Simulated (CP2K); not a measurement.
**BPH4 (SMILES BP) at GFN2-xTB**

What is the vertical ionisation energy of BPH4 at GFN2-xTB? 

The results are computed with CP2K 2026.2.

6 further runs of the same task are left out: 1 that didn't finish, 5 set aside as unsound or not needed.

## 1. The molecule

BPH4 has 6 atoms, charge 0, and is taken as a singlet. SMILES: `BP`. Geometry: relaxed at GFN2-xTB.

Bond lengths: B1–P2 1.841 Å, B1–H3 1.169 Å, B1–H4 1.169 Å, P2–H5 1.379 Å, P2–H6 1.378 Å. Angles: B1–P2–H5 103.7°, B1–P2–H6 103.7°, P2–B1–H3 119.5°, P2–B1–H4 119.5°, H5–P2–H6 96.8°, H3–B1–H4 120.3°.

## 2. A single-point energy at GFN2-xTB

molecule.pdb

```
HETATM    1 B    MOL A   1       0.003  -0.868   0.119  1.00  0.00           B
HETATM    2 P    MOL A   1       0.379   0.929   0.260  1.00  0.00           P
HETATM    3 H    MOL A   1      -0.777  -1.351   0.843  1.00  0.00           H
HETATM    4 H    MOL A   1       0.659  -1.541  -0.576  1.00  0.00           H
HETATM    5 H    MOL A   1       0.599   1.319  -1.044  1.00  0.00           H
HETATM    6 H    MOL A   1      -0.862   1.512   0.398  1.00  0.00           H
END
```

run.inp

```
&FORCE_EVAL
 METHOD Quickstep
 &DFT
  &QS
   METHOD XTB
   EPS_DEFAULT 1.0E-10
   &XTB
    GFN_TYPE TBLITE
    &TBLITE
     METHOD GFN2
    &END TBLITE
    CHECK_ATOMIC_CHARGES F
   &END XTB
  &END QS
  &POISSON
   PERIODIC NONE
   POISSON_SOLVER ANALYTIC
  &END POISSON
  &SCF
   SCF_GUESS ATOMIC
   EPS_SCF 1.0E-06
   MAX_SCF 150
   ADDED_MOS 4
   &DIAGONALIZATION
    ALGORITHM STANDARD
   &END DIAGONALIZATION
   &MIXING
    METHOD DIRECT_P_MIXING
    ALPHA 0.4
   &END MIXING
   &SMEAR ON
    METHOD FERMI_DIRAC
    ELECTRONIC_TEMPERATURE [K] 300
   &END SMEAR
  &END SCF
  &PRINT
   &MOMENTS
    PERIODIC F
    REFERENCE COM
    MAX_MOMENT 1
   &END MOMENTS
   &MO ON
    ENERGIES T
    OCCUPATION_NUMBERS T
    NDIGITS 6
    &EACH
     QS_SCF 0
    &END EACH
    ADD_LAST NUMERIC
   &END MO
   &HIRSHFELD OFF
   &END HIRSHFELD
  &END PRINT
 &END DFT
 &SUBSYS
  &CELL
   ABC 13.5 15.1 13.9
   PERIODIC NONE
  &END CELL
  &TOPOLOGY
   COORD_FILE_NAME molecule.pdb
   COORD_FILE_FORMAT PDB
   CONN_FILE_FORMAT OFF
   &CENTER_COORDINATES
   &END CENTER_COORDINATES
  &END TOPOLOGY
 &END SUBSYS
&END FORCE_EVAL

&GLOBAL
 PROJECT run
 RUN_TYPE ENERGY
 PRINT_LEVEL MEDIUM
&END GLOBAL
```

Started as:

```sh
$ OMP_NUM_THREADS=1 cp2k.psmp -i run.inp -o run.out
```

Output (excerpt; [...] marks lines left out):

```text
CP2K| version string:                                       CP2K version 2026.2
[...]
 GLOBAL| Method name                                                        CP2K
[...]
 GLOBAL| Run type                                                         ENERGY
[...]
                             - Atoms:                                          6
[...]
                             - Spherical basis functions:                     17
[...]
 Number of electrons:                                                         12
[...]
  *** SCF run converged in    14 steps ***
[...]
  Fermi energy:                                                -0.30548750220993
[...]
 TB_DIPOLE| Moment [Debye]         -0.34669538       0.12055798      -0.36566791
 TB_DIPOLE| Derivative [a.u.]       0.00000000       0.00000000       0.00000000
[...]
 ENERGY| Total FORCE_EVAL ( QS ) energy [hartree]             -5.763016429623690
[...]
```

It took 0.26 s on 1 thread of Arm Neoverse V1, shared host.

## 3. The doublet cation, same level

molecule.pdb is that of step 2.

gas.inp

```
&GLOBAL
 PROJECT gas
 RUN_TYPE ENERGY
 PRINT_LEVEL MEDIUM
&END GLOBAL
&FORCE_EVAL
 METHOD QS
 &DFT
  CHARGE 1
  MULTIPLICITY 2
  UKS T
  ! Quickstep
  &QS
   METHOD XTB
   EPS_DEFAULT 1.0E-10
   &XTB
    GFN_TYPE TBLITE
    &TBLITE
     METHOD GFN2
    &END TBLITE
    CHECK_ATOMIC_CHARGES F
   &END XTB
  &END QS
  &POISSON
   PERIODIC NONE
   POISSON_SOLVER ANALYTIC
  &END POISSON
  &SCF
   SCF_GUESS ATOMIC
   EPS_SCF 1.0E-06
   MAX_SCF 150
   ADDED_MOS 4
   &DIAGONALIZATION
    ALGORITHM STANDARD
   &END DIAGONALIZATION
   &MIXING
    METHOD DIRECT_P_MIXING
    ALPHA 0.4
   &END MIXING
  &END SCF
  &PRINT
   &MOMENTS
    PERIODIC F
    REFERENCE COM
    MAX_MOMENT 1
   &END MOMENTS
   &MO ON
    ENERGIES T
    OCCUPATION_NUMBERS T
    NDIGITS 6
    &EACH
     QS_SCF 0
    &END EACH
    ADD_LAST NUMERIC
   &END MO
   &HIRSHFELD OFF
   &END HIRSHFELD
  &END PRINT
 &END DFT
 &SUBSYS
  &CELL
   ABC 13.5 15.1 13.9
   PERIODIC NONE
  &END CELL
  &TOPOLOGY
   COORD_FILE_NAME molecule.pdb
   COORD_FILE_FORMAT PDB
   CONN_FILE_FORMAT OFF
   &CENTER_COORDINATES
   &END CENTER_COORDINATES
  &END TOPOLOGY
 &END SUBSYS
&END FORCE_EVAL
```

Started as:

```sh
$ OMP_NUM_THREADS=1 cp2k.psmp gas.inp > gas.out
```

Output (excerpt; [...] marks lines left out):

```text
CP2K| version string:                                       CP2K version 2026.2
[...]
 GLOBAL| Method name                                                        CP2K
[...]
 GLOBAL| Run type                                                         ENERGY
[...]
                             - Atoms:                                          6
[...]
                             - Spherical basis functions:                     17
[...]
 Number of electrons:                                                          6
[...]
  *** SCF run converged in    20 steps ***
[...]
  Fermi energy:                                                -0.62750671892020
[...]
 TB_DIPOLE| Moment [Debye]         -0.52633846       0.26063930      -0.56783284
 TB_DIPOLE| Derivative [a.u.]       0.00000000       0.00000000       0.00000000
[...]
 ENERGY| Total FORCE_EVAL ( QS ) energy [hartree]             -5.263707019512823
[...]
```

It took 0.3 s on 1 thread of Arm Neoverse V1, shared host.

## 4. Results

At GFN2-xTB:

| quantity | value |
| --- | --- |
| singlet BPH4: total energy | -5.76302 Eh |
| singlet BPH4: dipole moment (from atomic charges alone) | 0.52 D |
| singlet BPH4: HOMO energy | -10.44 eV |
| singlet BPH4: LUMO energy | -7.40 eV |
| singlet BPH4: HOMO–LUMO gap | 3.04 eV |
| doublet cation: total energy | -5.26371 Eh |
| doublet cation: HOMO energy (highest over α and β) | -17.34 eV |
| doublet cation: LUMO energy (lowest over α and β) | -16.81 eV |
| vertical ionisation energy (to the doublet cation) | 13.587 eV |

In words: Removing an electron at fixed nuclei costs 13.59 eV (1311 kJ/mol). xTB total energies overstate such differences by several eV unless an empirical shift is taken off; none is applied here. The dipole (singlet BPH4) comes from point charges on the atoms alone, without atomic dipoles, so it is partial.
